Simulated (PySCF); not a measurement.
A mixed set of molecules.

All values: CAM-B3LYP/def2-SVPD (PySCF) at PBE0-D3(BJ)/def2-SVP geometries, gas phase, one conformer each. Core orbitals are frozen in the response; Δα² is half the sum of the squared differences of the principal polarisabilities.

Question: Rank by mean static polarisability, highest first.
A. `C=C[C@@H]1CC[C@@H](B(O)O)C1` (C7H13BO2)
B. `C1CCOC1` (C4H8O)
C. `C1CSCSC1` (C4H8S2)
D. `C=C(C)OC` (C4H8O)
E. `BC` (CH5B)
F. `FC(F)(F)[SiH2]S` (CH3F3SSi)

Answer: A (15.06 Å³), C (12.77 Å³), F (9.31 Å³), D (8.29 Å³), B (7.52 Å³), E (4.42 Å³).

Question: Rank by HOMO energy, lowest first.
A. `BN[SiH2]N`
B. `C1CSCSC1`
C. `[SiH2](S)C(F)(F)F`
D. `C1CCOC1`
E. `C=C(C)OC`
F. `C=C[C@@H]1CC[C@@H](B(O)O)C1`

Answer: C (-9.38 eV), A (-9.12 eV), F (-8.67 eV), D (-8.55 eV), E (-7.89 eV), B (-7.62 eV).

Question: Rank by vertical ionisation energy (ΔSCF), lowest first.
A. `C1CCOC1` (C4H8O)
B. `BN[SiH2]N` (BH7N2Si)
C. `O(C(=C)C)C` (C4H8O)
D. `FC(F)(F)[SiH2]S` (CH3F3SSi)
E. `C1CCSSC1` (C4H8S2)
F. `BC` (CH5B)

Answer: E (8.38 eV), C (8.77 eV), A (9.52 eV), B (10.06 eV), D (10.40 eV), F (11.82 eV).

All values together:

| SMILES | formula | μ (D) | HOMO (eV) | LUMO (eV) | α (Å³) | Δα (Å³) | electrons | α per electron (Å³) | ΔSCF removal energy (eV) |
| --- | --- | --- | --- | --- | --- | --- | --- | --- | --- |
| C1CCSSC1 | C4H8S2 | 2.84 | -7.59 | 0.39 | 12.78 | 3.12 | 64 | 0.200 | 8.38 |
| BN[SiH2]N | BH7N2Si | 2.34 | -9.12 | 0.97 | 8.66 | 2.63 | 40 | 0.217 | 10.06 |
| C=C(C)OC | C4H8O | 0.56 | -7.89 | 1.39 | 8.29 | 2.65 | 40 | 0.207 | 8.77 |
| FC(F)(F)[SiH2]S | CH3F3SSi | 1.82 | -9.38 | 0.40 | 9.31 | 2.16 | 66 | 0.141 | 10.40 |
| C1CSCSC1 | C4H8S2 | 2.27 | -7.62 | 1.01 | 12.77 | 3.17 | 64 | 0.200 | 8.43 |
| BC | CH5B | 0.69 | -10.45 | -0.09 | 4.42 | 1.05 | 16 | 0.276 | 11.82 |
| C1CCOC1 | C4H8O | 1.87 | -8.55 | 1.34 | 7.52 | 1.18 | 40 | 0.188 | 9.52 |
| C=C[C@@H]1CC[C@@H](B(O)O)C1 | C7H13BO2 | 1.12 | -8.67 | 0.60 | 15.06 | 5.66 | 76 | 0.198 | 9.43 |

Conformers: `[CH2:1]1[CH2:2][CH2:3][S:4][S:5][CH2:6]1` with C6–C1–C2–C3 60°, C1–C2–C3–S4 -63°, C2–C3–S4–S5 63°, C3–S4–S5–C6 -58°; `[BH2:1][NH:2][SiH2:3][NH2:4]` with B1–N2–Si3–N4 -129°, N2–Si3–N4–H -142° and 68°; `[CH2:1]=[C:2]([CH3:3])[O:4][CH3:5]` with C1–C2–O4–C5 0°; `[F:1][C:2]([F:3])([F:4])[SiH2:5][SH:6]` with C2–Si5–S6–H -62°; `[CH2:1]1[CH2:2][S:3][CH2:4][S:5][CH2:6]1` with C6–C1–C2–S3 -65°, C1–C2–S3–C4 58°, C2–S3–C4–S5 -61°, S3–C4–S5–C6 61°; `[CH2:1]1[CH2:2][CH2:3][O:4][CH2:5]1` with C5–C1–C2–C3 37°, C1–C2–C3–O4 -30°, C2–C3–O4–C5 10°, C3–O4–C5–C1 14°; `[CH2:1]=[CH:2][C@@H:3]1[CH2:4][CH2:5][C@@H:6]([B:7]([OH:8])[OH:9])[CH2:10]1` with C1–C2–C3–C4 -124°, C5–C6–B7–O8 -24°, C6–B7–O8–H -179°, C6–B7–O9–H -1°, C2–C3–C4–C5 -81°, C3–C4–C5–C6 -24°, C4–C5–C6–B7 -128°, C5–C6–C10–C3 25°.

By how much does the ΔSCF value exceed −ε(HOMO) over the species that have both?

By 0.76 to 1.37 eV, 0.94 eV on average, over 8 species.

Timing: 8 timed runs behind this (TDDFT CAM-B3LYP/def2-SVPD; inputs of 7 to 23 atoms) took 9.5 s to 7.4 min of wall time each (median 67 s), on one thread of Arm Neoverse N1 or Arm Neoverse V1 (where recorded). Some hosts were shared with other jobs.
